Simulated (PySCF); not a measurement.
Match the calculated data to a structure.

All candidates are C4H5NO.

| technique | computed result |
| --- | --- |
| Triplet | lowest triplet excitation (Tamm–Dancoff): 3.79 eV [TDA CAM-B3LYP/def2-SVPD] |
| Polarisability | 55.9 au [CAM-B3LYP/def2-SVPD] |
| Rotational structure | rotational constants A, B, C: 9.266, 3.537, 2.566 GHz [GFN2-xTB] |
| 13C NMR | chemical shifts (computed TMS as zero) by class: 146.8 (1 C), 141.8 (1 C), 128.0 (1 C), 109.7 (1 C) ppm [GIAO PBE0/pcSseg-1] |
| UV, first state | lowest singlet excitation: 5.38 eV (230 nm, f = 0.003) [TDDFT CAM-B3LYP/def2-SVPD] |
| XPS | C1s 290.2, C1s 290.9, C1s 291.3, C1s 291.4, N1s 405.6, O1s 539.7 eV [ΔSCF SCAN, pcX-2 on the ionised atom, pcseg-1 elsewhere, spin-free X2C] |

Gas-phase values; electronic properties from PySCF, density fitting. Levels stand in brackets. Geometry: GFN2-xTB; no solvent, vibrations or thermal averaging. NMR values are class means; diastereotopic atoms form classes of their own.

Problem. Which candidate is it?
A. `C[C@H](C#N)C=O`
B. `C[C@@]1(C#N)CO1`
C. `O=C=NC1CC1`
D. `Nc1ccoc1`

Solution. D. It is `Nc1ccoc1`. Numbering: `[NH2:1][c:2]1[cH:3][cH:4][o:5][cH:6]1`. Its formula, C4H5NO, gives 3 degrees of unsaturation: 1 ring and 2 π bonds in the structure found (Kekulé form). 4 carbons fall into 4 classes; from least to most shielded: aromatic CH next to a ring oxygen [C4] (146.8 ppm), aromatic carbon bearing nitrogen [C2] (141.8 ppm), aromatic CH next to a ring oxygen [C6] (128.0 ppm), aromatic CH carbon [C3] (109.7 ppm). The core levels belong to: C1s 290.2 eV, aromatic CH carbon [C3]; C1s 290.9 eV, aromatic CH next to a ring oxygen [C6]; C1s 291.3 eV, aromatic carbon bearing nitrogen [C2]; C1s 291.4 eV, aromatic CH next to a ring oxygen [C4]; N1s 405.6 eV, aniline-type nitrogen [N1]; O1s 539.7 eV, furan-type oxygen [O5]. By its constants the optimised geometry is an asymmetric top.

The others, at the same levels:
- `O=C=NC1CC1` fails: it has 3 carbon classes against 4; its computed 13C shifts are 118.8 (1 C), 24.3 (1 C), 12.4 (2 C) ppm, rotational constant A is 11.496 GHz (against 9.266 GHz) and smallest rotational constant is 2.017 GHz (against 2.566 GHz).
- `C[C@H](C#N)C=O` fails: its computed 13C shifts are 197.7 (1 C), 120.6 (1 C), 38.6 (1 C), 15.7 (1 C) ppm, lowest singlet excitation is 4.28 eV (290 nm, f = 0.000) (against 5.38 eV) and static isotropic polarisability is 53.4 au (against 55.9 au).
- `C[C@@]1(C#N)CO1` fails: its computed 13C shifts are 124.3 (1 C), 53.1 (1 C), 39.6 (1 C), 23.2 (1 C) ppm, core binding energies are C1s 291.6, C1s 292.4, C1s 292.9, C1s 293.9, N1s 405.3, O1s 539.3 eV and lowest singlet excitation is 7.36 eV (168 nm, f = 0.015) (against 5.38 eV).

Each candidate is one conformer, not necessarily the lowest. Dipoles, sizes and rotational constants follow the conformer. The torsions of the flexible species, by atom-mapped SMILES:
- `[NH2:1][c:2]1[cH:3][cH:4][o:5][cH:6]1`: H–N1–C2–C3 -161°, H–N1–C2–C3 -30°
- `[O:1]=[C:2]=[N:3][CH:4]1[CH2:5][CH2:6]1`: C2–N3–C4–C5 -35°
- `[CH3:1][C@H:2]([C:3]#[N:4])[CH:5]=[O:6]`: C1–C2–C5–O6 -128°

Time and hardware: 9 timed runs behind this (inputs of 11 atoms) took 7.1 to 34 s of wall time each (median 18 s), on one thread of Intel Xeon 6975P-C or Intel Xeon Platinum 8375C (where recorded). Among them: PBE0/pcSseg-1 NMR shielding (4 runs), 7.1 to 13 s each; TDDFT CAM-B3LYP/def2-SVPD (3 runs), 18 to 22 s each. The times give a sense of scale, and aren't a controlled comparison. Some hosts were shared with other jobs, which can slow a run.
